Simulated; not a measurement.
Input file for the program: R-B2PLYP/def2-TZVPPD on H2O (SMILES O). Files ending in .json are basis or fitting sets from the Basis Set Exchange.

Input:
```yaml
crystal:
  periodic: [false, false, false]
  atoms:
    - {symbol: O, position_ang: [0.19409571, -0.24297724, -0.15294749]}
    - {symbol: H, position_ang: [1.11836467, -0.32533300, -0.41005480]}
    - {symbol: H, position_ang: [0.13561133, 0.59976545, 0.31296692]}
basis:
  gaussian:
    orbitals: def2-TZVPPD.json
hamiltonian:
  xc: {name: B2PLYP}
magnetization: {spin_polarized: false}
correlation: {electrons: outside_noble_gas}
scf: {lower_state_search: off}
```

Problem. Predict the final total energy.

Solution. -76.4164 hartree.
